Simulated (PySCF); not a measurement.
Gas-phase reaction: CH3SiF3 + CH3 = SiH2F + CH3CHF2

Energies from PySCF, thermal terms from the rigid-rotor harmonic-oscillator model, ideal gas at 1 bar. † marks an energy on the PBE0/def2-TZVP geometry and frequencies; other levels use their own. 6-31G* has spherical d functions here. Open shells (unrestricted): CH3 (multiplicity 2), SiH2F (multiplicity 2); the rest are closed-shell singlets. B3LYP is the form with VWN-RPA correlation. SiH2F: computed as isolated molecules; such fragments, hydroxides, amides, oligomers or adducts are transient or little studied in the gas.

BLYP/def2-TZVP† gives ΔH°(298 K) = 403 kJ.

Problem. What do r2SCAN/def2-TZVP†, ωB97X-V/def2-TZVP†, B3LYP/6-31G* give?

Solution. r2SCAN/def2-TZVP†: 434 kJ; ωB97X-V/def2-TZVP†: 416 kJ; B3LYP/6-31G*: 393 kJ. For scale, ΔH°(298 K) is 403 kJ at this level, 431 kJ at ωB97M-V/def2-TZVP†, and runs from 188 to 454 kJ over the 20 levels computed.
